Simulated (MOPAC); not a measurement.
# BH2O (SMILES B[O]): AM1

What is the vertical ionisation energy of BH2O at AM1? 

Program for the calculation: MOPAC 23.2.5.

13 further runs of the same task are left out: 13 set aside as unsound or not needed.

## 1. The structure to begin with

BH2O has 4 atoms, charge 0, and is taken as a doublet. SMILES: `B[O]`. Geometry: optimised at AM1.

Bond lengths: B1–O2 1.221 Å, B1–H3 1.213 Å, B1–H4 1.213 Å. Angles: O2–B1–H3 125.4°, O2–B1–H4 125.4°, H3–B1–H4 109.3°.

## 2. Vibrational wavenumbers at AM1

mol.mop

```
am1 uhf thermo(200,600,200) force aux(precision=6) threads=1
BH2O

B 0.044855 1 -0.031138 1 0.002167 1
O 1.020121 1 -0.341967 1 0.668558 1
H -1.052462 1 -0.541894 1 0.083346 1
H 0.020959 1 0.836787 1 -0.844969 1
```

Run with:

```console
$ mopac mol.mop
```

mol.out:

```text
MOPAC v23.2.5
AM1 CALCULATION RESULTS
[...]
           Empirical Formula: H2 O B  =     4 atoms
      MOLECULAR POINT GROUP   :   C2v
[...]
 DIPOLE           X         Y         Z       TOTAL
 POINT-CHG.    -1.634    -0.000     0.000     1.634
 HYBRID        -0.198     0.000    -0.000     0.198
 SUM           -1.832     0.000     0.000     1.832
          GRADIENT NORM =   0.00822
[...]
          ZERO POINT ENERGY      13.926 KCAL/MOL
[...]
 FREQUENCY           398.82         B 1 -- H 3         +34.5% (115.2%)     14.9%
[...]
 FREQUENCY           697.47         B 1 -- H 4         +35.9% ( 68.1%)      3.2%
[...]
 FREQUENCY           885.73         B 1 -- H 4         +44.0% ( 64.1%)      0.0%
[...]
 FREQUENCY          1759.92         B 1 -- O 2         +59.9% ( 96.0%)    100.0%
[...]
 FREQUENCY          2964.02         B 1 -- H 3         +49.7% ( 72.2%)     98.5%
[...]
 FREQUENCY          3035.13         B 1 -- H 3         +49.6% ( 69.2%)     97.5%
[...]
   TEMP. (K)   PARTITION FUNCTION   H.O.F.    ENTHALPY  HEAT CAPACITY ENTROPY
                                   KCAL/MOL   CAL/MOLE    CAL/K/MOL  CAL/K/MOL
 298.00  VIB.     0.1230D+01                   302.5475     2.8546     1.4263
         ROT.     0.7728D+03                   888.2803     2.9808    16.1958
         INT.     0.9504D+03                  1190.8278     5.8354    17.6221
         TRA.     0.1496D+27                  1480.4672     4.9680    36.0079
         TOT.                      -34.419    2671.2950    10.8034    53.6300
 200.00  VIB.     0.1069D+01                    86.2502     1.5185     0.5640
         ROT.     0.4249D+03                   596.1613     2.9808    15.0071
[...]
           FORCE CONSTANT IN CARTESIAN COORDINATES (Millidynes/A)
    ATOM   CHEMICAL       X               Y               Z
   NUMBER   SYMBOL  FORCE CONSTANT  FORCE CONSTANT  FORCE CONSTANT
      1       B       12.274246        4.810285        1.537838
      2       O       13.013363        0.180518        0.205995
      3       H        1.914427        3.328476        0.156360
      4       H        1.914454        3.328449        0.156360
[...]
 * JOB ENDED NORMALLY *
[...]
```

It took 0.04 s on 1 thread of Arm Neoverse V1, shared host.

## 3. The singlet cation: the energy at AM1

bh2o.mop

```
CHARGE=1 1SCF DISP SINGLET AM1 AUX(PRECISION=6) T=10M THREADS=1
energy of BH2O

B      0.044855 +1    -0.031138 +1     0.002167 +1
O      1.020121 +1    -0.341967 +1     0.668558 +1
H     -1.052462 +1    -0.541894 +1     0.083346 +1
H      0.020959 +1     0.836787 +1    -0.844969 +1
```

Run with:

```console
$ mopac bh2o.mop
```

bh2o.out:

```text
MOPAC v23.2.5
AM1 CALCULATION RESULTS
[...]
           Empirical Formula: H2 O B  =     4 atoms
      MOLECULAR POINT GROUP   :   C2v
[...]
     SCF FIELD WAS ACHIEVED
[...]
                              SUM =        209.39635 KCAL/MOL = FINAL HEAT OF FORMATION
          TOTAL ENERGY            =       -406.51530 EV
          ELECTRONIC ENERGY       =       -706.66158 EV
          CORE-CORE REPULSION     =        300.14628 EV
          COSMO AREA              =         63.20 SQUARE ANGSTROMS
          COSMO VOLUME            =         45.19 CUBIC ANGSTROMS
          IONIZATION POTENTIAL    =         22.192493 EV
          HOMO LUMO ENERGIES (EV) =        -22.192-10.301
          NO. OF FILLED LEVELS    =          5
          MOLECULAR WEIGHT        =         28.8252         POINT GROUP:  C2v
[...]
                             CARTESIAN COORDINATES
   1    B        0.044855000    -0.031138000     0.002167000
   2    O        1.020121000    -0.341967000     0.668558000
   3    H       -1.052462000    -0.541894000     0.083346000
   4    H        0.020959000     0.836787000    -0.844969000
           Empirical Formula: H2 O B  =     4 atoms
      MOLECULAR POINT GROUP   :   C2v
[...]
              NET ATOMIC CHARGES AND DIPOLE CONTRIBUTIONS
  ATOM NO.   TYPE          CHARGE      No. of ELECS.   s-Pop       p-Pop
    1          B          -0.015480        3.0155     1.25499     1.76049
    2          O           0.112833        5.8872     1.89576     3.99141
    3          H           0.451342        0.5487     0.54866
    4          H           0.451304        0.5487     0.54870
 DIPOLE           X         Y         Z       TOTAL
 POINT-CHG.    -4.314     1.374    -2.947     5.402
 HYBRID         0.020    -0.006     0.014     0.025
 SUM           -4.294     1.368    -2.934     5.378
[...]
 * JOB ENDED NORMALLY *
[...]
```

Wall time 0.02 s (1 thread of Arm Neoverse V1, shared host).

## 4. What came out

At AM1:

```
                                          quantity           value
                     run 2, AM1: heat of formation  -34.4 kcal/mol
            run 2, AM1: lowest harmonic wavenumber        399 cm⁻¹
           run 2, AM1: highest harmonic wavenumber       3035 cm⁻¹
                     run 2, AM1: zero-point energy     58.3 kJ/mol
                      singlet cation: total energy    -14.93916 Eh
                       singlet cation: HOMO energy       -22.19 eV
                       singlet cation: LUMO energy       -10.30 eV
                     singlet cation: HOMO–LUMO gap        11.89 eV
                 singlet cation: heat of formation  209.4 kcal/mol
vertical ionisation energy (to the singlet cation)       10.573 eV
```

In words: The vertical ionisation energy comes to 10.57 eV (244 kcal/mol). Only the singlet of the ionised species was computed; a triplet could lie lower. All 6 modes (run 2, AM1) are real, so the shape is a minimum at this level.
